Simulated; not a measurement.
Input (B3LYP-D3(BJ)/def2-TZVP):

Input:
```yaml
crystal:
  periodic: [false, false, false]
  atoms:
    - {symbol: C, position_ang: [-0.00219240, 0.00995503, -0.94498316]}
    - {symbol: C, position_ang: [0.00300387, 0.00966038, 0.58580663]}
    - {symbol: F, position_ang: [-0.02274545, 1.25804616, -1.35193965]}
    - {symbol: F, position_ang: [1.08599418, -0.59671308, -1.35753658]}
    - {symbol: F, position_ang: [-1.07451753, -0.62931168, -1.35037608]}
    - {symbol: N, position_ang: [0.00663612, 0.01205154, 1.72333403]}
    - {symbol: H, position_ang: [0.01074227, 0.01399018, 2.74473930]}
basis:
  gaussian:
    orbitals: def2-TZVP
hamiltonian:
  xc: b3lyp
  dispersion: d3bj
total_charge: 1
relax: {f_tol: 0.002, max_steps: 150}
```

Output:

```
Functional definition: B3LYP
integrals: 0.09 GiB planned
1027 factors; their error is unknown
mean field: 0.87 GiB planned
mean field evaluation 1: about -11717.3167 eV, gradient 8.0e1 eV
mean field evaluation 2: about -11708.9035 eV, gradient 1.1e2 eV
mean field evaluation 4: about -11725.5606 eV, gradient 8.3e0 eV
mean field evaluation 8: about -11725.6802 eV, gradient 1.8e-1 eV
mean field evaluation 16: about -11725.7055 eV, gradient 2.2e-4 eV
mean field -11725.70552979 eV, -430.9117302511 hartree, gradient 5.9e-5 eV, S^2 0.000000; 0 other end points of the search recorded, 0 dependent functions left out
the calculation of the forces begins
reference -11725.70571192 eV, -430.9117369444 hartree; 23, 23 occupied and 169, 169 virtual orbitals, 1027 factors
relax step   1: F+E_penalty+E_count = -11725.88060633 eV  Δ(F+E_penalty+E_count) = +0.000e0 eV  max|allowed force component| = 1.104e0 eV/Å  Δτ_max = 0.0000 Å  (29 SCF iters, accepted)
these checks for a lower state are left out or cut short: starts, cluster_reference, orbital_swaps, neighbouring_geometries, increment
integrals: 0.09 GiB planned
1027 factors; their error is unknown
mean field: 0.87 GiB planned
mean field -11725.71992156 eV, -430.9122591390 hartree, gradient 1.8e-5 eV, S^2 0.000000; 0 other end points of the search recorded, 0 dependent functions left out
the calculation of the forces begins
reference -11725.72010369 eV, -430.9122658320 hartree; 23, 23 occupied and 169, 169 virtual orbitals, 1027 factors
relax step   2: F+E_penalty+E_count = -11725.89523737 eV  Δ(F+E_penalty+E_count) = -1.463e-2 eV  max|allowed force component| = 4.390e-1 eV/Å  Δτ_max = 0.0112 Å  (33 SCF iters, accepted)
these checks for a lower state are left out or cut short: starts, cluster_reference, orbital_swaps, neighbouring_geometries, increment
integrals: 0.09 GiB planned
1027 factors; their error is unknown
mean field: 0.87 GiB planned
mean field evaluation 32: about -11725.7235 eV, gradient 1.8e-5 eV
mean field -11725.72351684 eV, -430.9123912631 hartree, gradient 1.8e-5 eV, S^2 0.000000; 0 other end points of the search recorded, 0 dependent functions left out
the calculation of the forces begins
reference -11725.72369920 eV, -430.9123979647 hartree; 23, 23 occupied and 169, 169 virtual orbitals, 1027 factors
relax step   3: F+E_penalty+E_count = -11725.89848262 eV  Δ(F+E_penalty+E_count) = -3.245e-3 eV  max|allowed force component| = 1.090e-1 eV/Å  Δτ_max = 0.0094 Å  (34 SCF iters, accepted)
these checks for a lower state are left out or cut short: starts, cluster_reference, orbital_swaps, neighbouring_geometries, increment
integrals: 0.09 GiB planned
1027 factors; their error is unknown
mean field: 0.87 GiB planned
mean field -11725.72388046 eV, -430.9124046258 hartree, gradient 1.5e-5 eV, S^2 0.000000; 0 other end points of the search recorded, 0 dependent functions left out
the calculation of the forces begins
reference -11725.72406287 eV, -430.9124113292 hartree; 23, 23 occupied and 169, 169 virtual orbitals, 1027 factors
relax step   4: F+E_penalty+E_count = -11725.89875968 eV  Δ(F+E_penalty+E_count) = -2.771e-4 eV  max|allowed force component| = 2.668e-2 eV/Å  Δτ_max = 0.0024 Å  (34 SCF iters, accepted)
these checks for a lower state are left out or cut short: starts, cluster_reference, orbital_swaps, neighbouring_geometries, increment
integrals: 0.09 GiB planned
1027 factors; their error is unknown
mean field: 0.87 GiB planned
mean field -11725.72389976 eV, -430.9124053350 hartree, gradient 1.5e-5 eV, S^2 0.000000; 0 other end points of the search recorded, 0 dependent functions left out
the calculation of the forces begins
reference -11725.72408217 eV, -430.9124120383 hartree; 23, 23 occupied and 169, 169 virtual orbitals, 1027 factors
relax step   5: F+E_penalty+E_count = -11725.89878040 eV  Δ(F+E_penalty+E_count) = -2.072e-5 eV  max|allowed force component| = 2.055e-2 eV/Å  Δτ_max = 0.0011 Å  (34 SCF iters, accepted)
these checks for a lower state are left out or cut short: starts, cluster_reference, orbital_swaps, neighbouring_geometries, increment
integrals: 0.09 GiB planned
1027 factors; their error is unknown
mean field: 0.87 GiB planned
mean field -11725.72390923 eV, -430.9124056832 hartree, gradient 1.5e-5 eV, S^2 0.000000; 0 other end points of the search recorded, 0 dependent functions left out
the calculation of the forces begins
reference -11725.72409164 eV, -430.9124123867 hartree; 23, 23 occupied and 169, 169 virtual orbitals, 1027 factors
relax step   6: F+E_penalty+E_count = -11725.89878274 eV  Δ(F+E_penalty+E_count) = -2.341e-6 eV  max|allowed force component| = 5.044e-4 eV/Å  Δτ_max = 0.0002 Å  (32 SCF iters, accepted)
integrals: 0.09 GiB planned
1027 factors; their error is unknown
mean field: 0.87 GiB planned
mean field evaluation 64: about -11725.5852 eV, gradient 8.1e0 eV
mean field -11725.72390923 eV, -430.9124056832 hartree, gradient 1.5e-5 eV, S^2 0.000000; 1 other end points of the search recorded, 0 dependent functions left out
the calculation of the forces begins
reference -11725.72409164 eV, -430.9124123867 hartree; 23, 23 occupied and 169, 169 virtual orbitals, 1027 factors
Total energy: -11725.89896515 eV, -430.9188388695 hartree
Atom 0 at    -0.002376     0.010624    -0.966747 Å, force     0.000015     0.000010    -0.000076 eV/Å
Atom 1 at     0.003023     0.011292     0.593056 Å, force    -0.000194     0.000328    -0.000504 eV/Å
Atom 2 at    -0.022702     1.264143    -1.348387 Å, force     0.000003     0.000159     0.000014 eV/Å
Atom 3 at     1.091506    -0.599903    -1.351501 Å, force     0.000207    -0.000116     0.000036 eV/Å
Atom 4 at    -1.079896    -0.632816    -1.343964 Å, force    -0.000203    -0.000129     0.000035 eV/Å
Atom 5 at     0.006886     0.011939     1.725491 Å, force     0.000322    -0.000358     0.000078 eV/Å
Atom 6 at     0.010481     0.012400     2.741097 Å, force    -0.000150     0.000106     0.000417 eV/Å
Dipole moment:     0.005409     0.000689     1.556406 e Å
```

It need not be the lowest isomer of its formula.
